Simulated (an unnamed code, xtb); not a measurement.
One start relaxed at several levels (xtb for GFN2-xTB, else the unnamed code in def2-TZVP; correlated levels with the program's default frozen cores; the unnamed code runs restricted): CH4, start shape: square pyramidal with the centre at the apex.

```xyz
5

C      0.1167     0.2475     0.2605
H     -0.0827     0.6832    -0.7491
H     -0.9909     0.1126     0.2001
H      0.0242    -0.8070     0.6188
H      0.9325    -0.2364    -0.3304
```
Charge 0, spin multiplicity 1.

The start has about C4v symmetry, which a relaxation tends to keep; saddle points are then followed down their imaginary modes, and whether a run stops on one can hang on numerical noise. Bonds are judged by distance (1.2 times the sum of covalent radii, 1.32 for bridging hydrogen, 1.5 where pieces are held stiffly; atoms across a flat four-ring of two O, N, S or halogen bridges, and doubly bridged s-block atoms, are not joined).

```tsv
level	first stationary point	lowering from it (kcal/mol)	final structure	point group	C–H bonds (Å)	lowest mode (cm⁻¹)	rough cost (core-s, shared machine)
GFN2-xTB	first-order saddle, 1865i cm⁻¹	114.6	same bonds, tetrahedral	Td	1.082	1386	-
HF	saddle of order 3, 902i, 902i, 890i cm⁻¹	128.1	same bonds, tetrahedral	Td	1.083	1453	6
r2SCAN	saddle of order 3, 1095i, 464i, 464i cm⁻¹	109.3	same bonds, tetrahedral	Td	1.089	1325	20
MP2	saddle of order 3, 987i, 598i, 598i cm⁻¹	114.4	same bonds, tetrahedral	Td	1.087	1357	10
CCSD(T)	saddle of order 3, 998i, 655i, 654i cm⁻¹	115.5	same bonds, tetrahedral	Td	1.091	1354	50
```
